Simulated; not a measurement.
System: germanium atom, Ge, charge 0, multiplicity 3.

Basis-set convergence of Hartree-Fock and MP2 correlation energies (hartree) with the program. Valence correlation only, unless marked. UHF or UKS for open shells. Spin-orbit coupling is left out. The frozen core is the preceding noble-gas configuration, with the filled d and f shells of earlier blocks. Non-relativistic.

| basis | functions | E(HF) | E(corr, MP2) |
|---|---|---|---|
| cc-pVDZ | 27 | -2075.29166 | -0.04017 |
| cc-pVTZ | 43 | -2075.36107 | -0.05006 |
| cc-pVQZ | 68 | -2075.36359 | -0.05352 |
| cc-pV5Z | 104 | -2075.36384 | -0.05524 |

Extrapolating the two largest sets (X = 4 and 5) as X^-3: E(corr) = (125·(-0.05524) - 64·(-0.05352))/61 = -0.0570 Eh, an estimate of the basis-set limit. The largest set recovers 96.8 % of it, the smallest 70.4 %.
